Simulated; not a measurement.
A made-up structure of C₂H₄OS, singlet:

C1  (-0.617, 0.869, -0.474)
C2  (0.250, 0.069, 0.133)
O3  (-0.180, -1.341, 1.123)
S4  (1.583, 0.306, 0.095)
H5  (-0.255, 1.671, -1.104)
H6  (-1.681, 0.745, -0.338)
H7  (2.246, -0.863, 0.304)
H8  (-0.885, -1.670, 0.543)
(Å)

It is relaxed with PBE-D4/def2-SVP and then PBE0-D4/def2-TZVP. Atoms count as bonded within 1.22 times the sum of their covalent radii (H–H: 0.88 Å). The end point is not checked to be a true minimum.

Problem. Does its bonding change? (A judgement: the text doesn't fix the answer.)

Solution. The calculation gives: Yes. Formed: C2–O3; broken: none.

Where it ends: The first stage lowers the energy by 5.32 eV in 10 steps. It ends as C₂H₄OS (C=C(O)S):
C1  (-0.683, 0.758, -0.459)
C2  (0.190, -0.040, 0.153)
O3  (-0.117, -1.183, 0.810)
S4  (1.895, 0.357, 0.258)
H5  (-0.346, 1.622, -1.012)
H6  (-1.748, 0.565, -0.404)
H7  (2.321, -0.917, 0.274)
H8  (-1.049, -1.379, 0.661)
(Å)

For scale, one of the runs: PBE0-D4/def2-TZVP relaxation, 154 basis functions, launched by `dft run in.yaml --threads 2 --pin off --events-out ev --progress --plain --max-ram 4352MiB`. The run took about 19 s on 2 CPU threads of an Arm Neoverse V2 (shared host).
